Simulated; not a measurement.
A run for the program: R-CCSD(T)/aug-cc-pV(D+d)Z on ClFH2O (a complex). Files ending in .json are basis or fitting sets from the Basis Set Exchange.

Input:
```yaml
crystal:
  periodic: [false, false, false]
  atoms:
    - {symbol: O, position_ang: [-0.32912048, 0.46415497, 0.02710747]}
    - {symbol: H, position_ang: [-0.71488718, -0.33334068, -0.35451210]}
    - {symbol: H, position_ang: [0.54676287, 0.55023295, -0.36768104]}
    - {symbol: F, position_ang: [0.38844905, -0.50245877, 3.96601233]}
    - {symbol: Cl, position_ang: [0.08508484, -0.09257964, 2.37571159]}
basis:
  gaussian:
    orbitals: aug-cc-pV_D+d_Z.json
magnetization: {spin_polarized: false}
correlation: {method: ccsd_t, electrons: outside_noble_gas}
scf: {lower_state_search: off}
```

The head of its log:

```
WARN dft: RAYON_NUM_THREADS=2 ignored (pool sized by the plan → 2); use --threads N
Functional definition: HF
these checks for a lower state are left out or cut short: stability, starts, cluster_reference, orbital_swaps, neighbouring_geometries, increment
integrals: 0.11 GiB planned
896 factors; integrals over basis functions are off by at most 7.4e-4 eV
mean field: 0.22 GiB planned
mean field evaluation 1: about -17274.4142 eV, gradient 3.5e1 eV
mean field evaluation 2: about -17274.4310 eV, gradient 3.5e1 eV
mean field evaluation 4: about -17276.6880 eV, gradient 2.8e0 eV
mean field evaluation 8: about -17276.7127 eV, gradient 1.9e-1 eV
mean field -17276.71289409 eV, -634.9074882812 hartree, gradient 4.0e-6 eV, S^2 0.000000; 0 other end points of the search recorded, 0 dependent functions left out
7 core orbitals not correlated
reference -17276.71289409 eV, -634.9074882812 hartree; 11, 11 occupied and 78, 78 virtual orbitals, 896 factors
```

Question: Predict the final total energy.

Answer: -635.5357 hartree (reference determinant -634.9075, T1 diagnostic 0.014).
